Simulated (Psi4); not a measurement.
**U-r2SCAN/cc-pVTZ run of PH2 (SMILES [PH2])**

Aim: the vertical doublet–quartet gap of PH2 at U-r2SCAN/cc-pVTZ, from 2 runs. 

The calculation is run with Psi4 1.11.

1 further run of the same task is left out (set aside as unsound or not needed).

## Step 1: Starting point

The species is PH2 (3 atoms), meant as a doublet with charge 0. As SMILES, `[PH2]`. The coordinates come from a PBE0-D4/def2-TZVP relaxation.

Bond lengths: P1–H2 1.424 Å, P1–H3 1.424 Å. Angles: H2–P1–H3 91.5°.

## Step 2: The energy at U-r2SCAN/cc-pVTZ

Contents of h2p.inp:

```
memory 2200 mb

molecule mol {
  0 2
  P      0.525730    -0.309370     0.258210
  H      0.114640     1.051490     0.176750
  H     -0.640370    -0.742120    -0.434970
  symmetry c1
}

set {
  basis cc-pVTZ
  reference uks
  puream true
  e_convergence 1e-09
  d_convergence 1e-08
  scf_type pk
  dft_radial_points 99
  dft_spherical_points 590
  maxiter 100
}

e_tot, wfn = energy('r2scan', return_wfn=True)
oeprop(wfn, 'MULLIKEN_CHARGES', 'MAYER_INDICES', 'LOWDIN_CHARGES', title='R2SCAN')
```

The run is started by

```bash
$ psi4 h2p.inp h2p.out -n 1
```

h2p.out:

```text
[...]
  Running in c1 symmetry.
[...]
  Nuclear repulsion =   11.408385682516982
[...]
  Multiplicity = 2
[...]
  Nalpha       = 9
  Nbeta        = 8
[...]
    Number of basis functions: 62
[...]
   @UKS iter   1:  -342.45084452999527   -2.55644e-01   4.68044e-03 ADIIS/DIIS
[...]
   @UKS iter  10:  -342.48961162597192   -2.89901e-12   4.20334e-09 DIIS
[...]
   @S^2 Observed:                7.594727906E-01
[...]
    Orbital Energies [Eh]
    ---------------------
    Alpha Occupied:
       1A    -76.791213     2A     -6.485623     3A     -4.635320
       4A     -4.628984     5A     -4.625736     6A     -0.606110
       7A     -0.362565     8A     -0.286982     9A     -0.236578
    Alpha Virtual:
      10A      0.007024    11A      0.031178    12A      0.178099
      13A      0.212651    14A      0.224735    15A      0.232358
      16A      0.233652    17A      0.275226    18A      0.285957
      19A      0.385920    20A      0.442180    21A      0.515989
      22A      0.588628    23A      0.782733    24A      0.822503
      25A      0.854544    26A      0.907622    27A      1.088103
[...]
  @UKS Final Energy:  -342.48961162597192
   => Energetics <=
    Nuclear Repulsion Energy =             11.4083856825169825
    One-Electron Energy =                -495.5937167794405696
    Two-Electron Energy =                 165.5984236178241531
    DFT Exchange-Correlation Energy =     -23.9027041468725194
    Empirical Dispersion Energy =           0.0000000000000000
    VV10 Nonlocal Energy =                  0.0000000000000000
    Total Energy =                       -342.4896116259719179
[...]
 Multipole Moments:
 ------------------------------------------------------------------------------------
     Multipole            Electronic (a.u.)      Nuclear  (a.u.)        Total (a.u.)
 ------------------------------------------------------------------------------------
 L = 1.  Multiply by 2.5417464519 to convert [e a0] to [Debye]
 Dipole X            :          1.3639243           -1.5940472           -0.2301229
 Dipole Y            :         -0.7244923            0.8467280            0.1222357
 Dipole Z            :          0.0000000           -0.0000000            0.0000000
 Magnitude           :                                                    0.2605726
[...]
  Mulliken Charges: (a.u.)
   Center  Symbol    Alpha    Beta     Spin     Total
       1     P     8.07301  6.98746  1.08556 -0.06047
       2     H     0.46349  0.50627 -0.04278  0.03023
       3     H     0.46349  0.50627 -0.04278  0.03024
   Total alpha =  9.00000, Total beta =  8.00000, Total charge =  0.00000
  Lowdin Charges: (a.u.)
   Center  Symbol    Alpha    Beta     Spin     Total
       1     P     7.84205  6.88142  0.96064  0.27653
       2     H     0.57897  0.55929  0.01968 -0.13826
       3     H     0.57897  0.55929  0.01968 -0.13826
[...]
```

It took 11 s on 1 thread of AMD EPYC 9R45 (Zen 5), shared host; peak memory 1.2 GiB.

## Step 3: The quartet, same level

Contents of h2p.json:

```json
{
  "schema_name": "qcschema_input",
  "schema_version": 1,
  "molecule": {
    "schema_name": "qcschema_molecule",
    "schema_version": 2,
    "symbols": ["P", "H", "H"],
    "geometry": [0.99348572, -0.58462457, 0.48794618, 0.2166382, 1.98702812, 0.33400909, -1.21012392, -1.40240355, -0.82197417],
    "molecular_charge": 0,
    "molecular_multiplicity": 4,
    "fix_symmetry": "c1",
    "fix_com": true,
    "fix_orientation": true
  },
  "driver": "energy",
  "model": {
    "method": "r2scan",
    "basis": "cc-pVTZ"
  },
  "keywords": {
    "reference": "uks",
    "puream": true,
    "e_convergence": 1e-09,
    "d_convergence": 1e-08,
    "scf_type": "pk",
    "dft_radial_points": 99,
    "dft_spherical_points": 590,
    "maxiter": 100,
    "scf_properties": ["MULLIKEN_CHARGES", "DIPOLE", "WIBERG_LOWDIN_INDICES"]
  }
}
```

The run is started by

```bash
$ psi4 --qcschema h2p.json -n 1 --memory 2200MB
```

stdout:

```text
[...]
  Running in c1 symmetry.
[...]
  Nuclear repulsion =   11.408385686419805
[...]
  Multiplicity = 4
[...]
  Nalpha       = 10
  Nbeta        = 7
[...]
    Number of basis functions: 62
[...]
   @UKS iter   1:  -342.23803712543292   -4.28369e-02   4.09828e-03 DIIS/ADIIS
[...]
   @UKS iter  10:  -342.26932274810235   -7.95808e-13   4.21075e-09 DIIS
[...]
   @S^2 Observed:                3.755876839E+00
[...]
    Orbital Energies [Eh]
    ---------------------
    Alpha Occupied:
       1A    -76.851529     2A     -6.538674     3A     -4.689432
       4A     -4.687710     5A     -4.678446     6A     -0.648142
       7A     -0.389087     8A     -0.366619     9A     -0.273382
      10A     -0.063424
    Alpha Virtual:
      11A     -0.007152    12A      0.149275    13A      0.176302
      14A      0.188063    15A      0.191367    16A      0.198895
      17A      0.226858    18A      0.251642    19A      0.326159
      20A      0.401962    21A      0.469614    22A      0.539859
      23A      0.739108    24A      0.797014    25A      0.819352
[...]
  @UKS Final Energy:  -342.26932274810235
   => Energetics <=
    Nuclear Repulsion Energy =             11.4083856864198054
    One-Electron Energy =                -494.6755570064061658
    Two-Electron Energy =                 164.9192343299258710
    DFT Exchange-Correlation Energy =     -23.9213857580418505
    Empirical Dispersion Energy =           0.0000000000000000
    VV10 Nonlocal Energy =                  0.0000000000000000
    Total Energy =                       -342.2693227481023541
[...]
 Multipole Moments:
 ------------------------------------------------------------------------------------
     Multipole            Electronic (a.u.)      Nuclear  (a.u.)        Total (a.u.)
 ------------------------------------------------------------------------------------
 L = 1.  Multiply by 2.5417464519 to convert [e a0] to [Debye]
 Dipole X            :        -13.8802017           13.9088001            0.0285984
 Dipole Y            :          8.1679053           -8.1847440           -0.0168387
 Dipole Z            :         -6.8171825            6.8312276            0.0140451
 Magnitude           :                                                    0.0360371
[...]
  Mulliken Charges: (a.u.)
   Center  Symbol    Alpha    Beta     Spin     Total
       1     P     8.71620  6.25315  2.46306  0.03065
       2     H     0.64191  0.37342  0.26848 -0.01533
       3     H     0.64189  0.37343  0.26846 -0.01532
   Total alpha = 10.00000, Total beta =  7.00000, Total charge =  0.00000
  Wiberg Bond Indices using Orthogonal Lowdin Orbitals:
  Total Bond Index:
  Irrep: 1 Size: 3 x 3
[...]
```

The result, in JSON:

```text
{
 "driver": "energy",
 "model": {
  "method": "r2scan",
  "basis": "cc-pVTZ"
 },
 "success": true,
 "return_result": -342.26932274810235,
 "properties": {
  "calcinfo_nbasis": 62,
  "calcinfo_nmo": 62,
  "calcinfo_nalpha": 10,
  "calcinfo_nbeta": 7,
  "calcinfo_natom": 3,
  "nuclear_repulsion_energy": 11.408385686419805,
  "return_energy": -342.26932274810235,
  "scf_one_electron_energy": -494.67555700640617,
  "scf_two_electron_energy": 164.91923432992587,
  "scf_xc_energy": -23.92138575804185,
  "scf_dipole_moment": [0.02859838780856805, -0.016838694602299142, 0.01404510575426876],
  "scf_total_energy": -342.26932274810235,
  "scf_iterations": 10
 }
}
```

Run time: 11 s. Hardware: 1 thread of AMD EPYC 9R45 (Zen 5), shared host; peak memory 1.2 GiB.

## Step 4: Results

Level: U-r2SCAN/cc-pVTZ.

```
                                        quantity          value
                           doublet: total energy  -342.48961 Eh
                          doublet: dipole moment         0.66 D
     doublet: HOMO energy (highest over α and β)       -6.44 eV
      doublet: LUMO energy (lowest over α and β)       -3.63 eV
                                   doublet: ⟨S²⟩          0.759
                           quartet: total energy  -342.26932 Eh
                          quartet: dipole moment         0.09 D
     quartet: HOMO energy (highest over α and β)       -1.73 eV
                                   quartet: ⟨S²⟩          3.756
vertical energy of the quartet above the doublet       5.994 eV
```

At this shape the quartet lies 5.99 eV (578 kJ/mol) above the doublet.
